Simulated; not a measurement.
Rutile TiO2 was calculated with PBE (PAW).

Numerical settings: plane-wave cutoff 500 eV, 6×6×1 k mesh (along the axes of the cell as run), gaussian smearing 0.02 eV, scalar-relativistic PAW data made under PBE.

Task: Estimate the surface energy of the (101) face and ionisation potential of the slab that the calculation returns.

Result: 
surface energy of the (101) face: 0.92 J/m²
ionisation potential of the slab: 6.68 eV

The slab of 36 atoms is relaxed and unreconstructed.

Computed values are for the static lattice.

The result took very roughly 70 core-minutes.
